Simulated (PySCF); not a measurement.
# Structure from NMR data

Molecular formula: C3H6N2. Simulated spectra:

¹H NMR (400 MHz, computed): δ 2.59 (s, 6H).

¹³C{¹H} NMR (computed): δ 122.3, 40.4.

PySCF calculation with σ from GIAO-PBE0/pcSseg-1, couplings computed with B3LYP/pcJ-1 (spin–dipole term only in couplings to heteroatoms) and coordinates at the PBE0-D3(BJ)/def2-SVP level; a single conformation, non-relativistic Hamiltonian, isolated molecule, averaged over atoms made equivalent by symmetry, fast rotation or ring inversion.

Scale: ¹H (31.27 ppm), ¹³C (184.41 ppm) against TMS (reference shieldings calculated alike).

Question: Deduce the structure.

Answer: 
- The formula gives 2 degrees of unsaturation (no ring in the answer).
- 2 carbon signals for 3 carbons: some carbons are equivalent by symmetry or fast rotation.
- Carbon types of the structure: 1 × C, 2 × CH3, which accounts for all hydrogens.
- δC 122.3: nitrile carbon; typical of a nitrile.
- δC 40.4: methyl carbon bonded to N; deshielded by the electronegative neighbour.
- δH 2.59: hydrogen on a methyl carbon bonded to N; its carbon carries N, an electronegative neighbour.

Structure: `CN(C)C#N`.

The shifts were computed for this structure.

Shifts are as computed. Against solution values, carbons near 30 ppm lie about +2 ppm off and those near 130 ppm about +5 ppm. Of 1211 compounds with measured shifts, 218 miss one by over three times the rms of a fit or turn the order of signals round; such compounds aren't used in these exercises.

Wall times with 11 atoms in the input: PBE0/pcSseg-1 NMR shielding, 9.6 s; B3LYP/pcJ-1 indirect spin-spin coupling, 19 s. They ran on one thread of Arm Neoverse V2. Each time covers all that its run computed. The hosts were shared with other jobs, which can slow a run.
